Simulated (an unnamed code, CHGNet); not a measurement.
How the c axis length of LiTaO₃ (R3c, No. 161) moves with the method

No measured value is used here.

```
level (code)           value (Å)
---------------------  ---------
CHGNet 0.3.0 (CHGNet)     13.958
LDA (unnamed code)              13.660
PBE (unnamed code)              13.922
PBEsol (unnamed code)              [?]
PBE-D3(BJ) (unnamed code)       13.831
PBE-D4 (unnamed code)              [?]
```

Problem. What belongs in the gaps?

Solution. 
- PBEsol (unnamed code), value (Å): 13.771
- PBE-D4 (unnamed code), value (Å): 13.858

Density-functional levels without +SOC have no spin–orbit coupling. The unnamed code's density-functional and Hartree–Fock values are scalar-relativistic unless marked +SOC, with PAW data made under PBE.

Machine-learned potentials (CHGNet 0.3.0) are trained on DFT data, which may include these solids.
